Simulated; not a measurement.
C4H11P, SMILES `CCP(C)C`, relaxed with RKS PBE0-D4/def2-TZVP from a GFN2-xTB geometry. The force threshold is 0.005 eV/Å; the program also tests the step.

The species carries charge 0 and has multiplicity 1.

Start:

```xyz
16

C     0.095   -0.423    2.157
C     0.703   -0.468    0.762
P     0.187    0.988   -0.285
C     0.945    0.408   -1.873
C    -1.558    0.476   -0.645
H     0.468   -1.247    2.763
H    -0.990   -0.501    2.109
H     0.348    0.512    2.651
H     0.432   -1.400    0.255
H     1.794   -0.429    0.837
H     0.617    1.060   -2.680
H     2.029    0.473   -1.797
H     0.658   -0.619   -2.099
H    -1.615   -0.576   -0.921
H    -1.937    1.087   -1.463
H    -2.178    0.658    0.230
```

Question: By how much does the energy fall, and how many steps does the optimiser take? (Best estimate.)

Answer: The calculation gave: 1.99 kJ/mol, in 5 steps.

Question: Which bonds change most? (Estimate.)

Answer: The calculation gave: C2–P3 from 1.867 to 1.847 Å; P3–C4 from 1.854 to 1.839 Å; P3–C5 from 1.854 to 1.840 Å; C5–H14 from 1.089 to 1.095 Å.

Question: Give the relaxed structure. (Best estimate.)

Answer: The calculation gave: 
```xyz
16

C     0.098   -0.411    2.164
C     0.694   -0.476    0.767
P     0.184    0.943   -0.299
C     0.955    0.409   -1.881
C    -1.560    0.471   -0.647
H     0.468   -1.227    2.790
H    -0.992   -0.489    2.139
H     0.349    0.531    2.657
H     0.430   -1.420    0.275
H     1.787   -0.442    0.825
H     0.634    1.073   -2.686
H     2.042    0.487   -1.802
H     0.692   -0.620   -2.146
H    -1.649   -0.568   -0.980
H    -1.962    1.126   -1.423
H    -2.170    0.612    0.247
```

Wall-clock times of runs on this molecule (16 atoms): PBE0-D4/def2-TZVP relaxation, 25 s; PBE0-D4/def2-TZVP vibrational analysis, 4.2 min. They ran on 4 threads of Arm Neoverse V2. The hosts were shared, so the times are rough. The program was a development build.
